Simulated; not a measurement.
Consider the isomerisation: `CC(=O)C#N` → `C=C1N=C1O`.

Program: an electronic-structure code. Geometries: PBE0-D4/def2-TZVP. ΔE: electronic, gas phase. CCSD(T)/CBS adds triple-zeta CCSD(T) − MP2 to the extrapolated MP2 energy (def2 sets, frozen cores). This one scheme is used for every species. DFT in def2-TZVPP. Each species was taken in one conformer, which may not be the lowest.

`CC(=O)C#N`:

Cartesian coordinates in Å:
```
C 0.053 -0.736 -0.635
C -0.534 0.183 0.384
O -1.650 0.125 0.819
C 0.383 1.239 0.863
N 1.112 2.052 1.223
H 0.383 -0.160 -1.503
H -0.687 -1.478 -0.929
H 0.940 -1.224 -0.221
```

`C=C1N=C1O`:

```xyz
8

C     1.570   -0.076   -0.592
C     0.356   -0.204   -0.098
N    -0.617   -1.137    0.456
C    -0.917    0.095    0.336
O    -1.897    0.926    0.555
H     2.223   -0.934   -0.679
H     1.926    0.893   -0.915
H    -2.643    0.438    0.937
```

```csv
level,ΔE (kJ/mol)
PBE0-D4,166.9
r2SCAN0-D4,172.6
BLYP,197.1
r2SCAN,176.9
PBE0,167.1
CAM-B3LYP,191.2
SCS-MP2/def2-TZVPP,219.6
HF/def2-QZVPP,221.4
```

Question: What does CCSD(T)/CBS give? (Estimate.)

Answer: the program gave: +200.5 kJ/mol. The listed levels differ from it by -33.6, -27.9, -3.4, -23.6, -33.4, -9.3, 19.1, 20.9 kJ/mol.

Largest T1 diagnostic among the species: 0.015.

From r2SCAN to r2SCAN0 (25 % exact exchange), in def2-TZVPP and without D4, ΔE moves by −4.2 kJ/mol. Leaving LDA and LC-ωPBE aside and taking each functional with its dispersion term where it has one, the values, not all of them listed here, spread over 37.8 kJ/mol, from HSE06-D4 to B2PLYP. LDA lies −31.7 kJ/mol from PBE without D4. At CCSD(T), def2-SVP lies +21.6 kJ/mol from the extrapolated value and def2-TZVPP +7.6 kJ/mol.

CCSD(T)/CBS has its own doubt, a few kJ/mol and more with outer-core shells, so smaller differences from it don't rank the levels.

Wall-clock times of runs on species here (8 atoms): LC-wPBE/def2-TZVPP single point (2 runs), 1.9 to 4.1 s each on 2 threads; r2SCAN0-D4/def2-TZVPP single point (2 runs), 3.5 to 8.5 s each on 2 threads; MP2/def2-QZVPP single point, 31 s on 2 threads; PBE0-D4/def2-TZVP vibrational analysis (2 runs), 73 s to 2.9 min each on 2 threads, plus one NVIDIA H100 GPU for one of the runs. They ran on AMD EPYC 7R13 or Arm Neoverse N1. The hosts and some GPUs were shared, and the program was a development build.
